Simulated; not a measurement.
The structure below was handed to an optimiser as a first guess. Methanol (intended: SMILES CO), all coordinates scaled by 0.88.

```xyz
6

C     -0.3193     0.0031     0.0108
O      0.8058    -0.3805    -0.3324
H     -0.4506    -0.0823     0.9624
H     -0.9487    -0.5604    -0.4401
H     -0.4784     0.9183    -0.2464
H      1.3911     0.1019     0.0457
```
Charge 0, spin multiplicity 1.

Q: Does this structure survive relaxation with frozen-core MP2/def2-TZVP, restricted as run, and what comes out?

A: After 7 energy evaluations the energy has fallen by 57.9 kcal/mol and the intended bonds are there. The end point (Cs): minimum.

Final geometry:
```xyz
6

C     -0.3612     0.0045     0.0128
O      0.9277    -0.4386    -0.3862
H     -0.5137    -0.0926     1.0913
H     -1.0819    -0.6320    -0.4954
H     -0.5484     1.0414    -0.2798
H      1.5773     0.1174     0.0573
```

Bonds are judged by distance (1.2 times the sum of covalent radii, 1.32 for bridging hydrogen, 1.5 where pieces are held stiffly; atoms across a flat four-ring of two O, N, S or halogen bridges, and doubly bridged s-block atoms, are not joined).
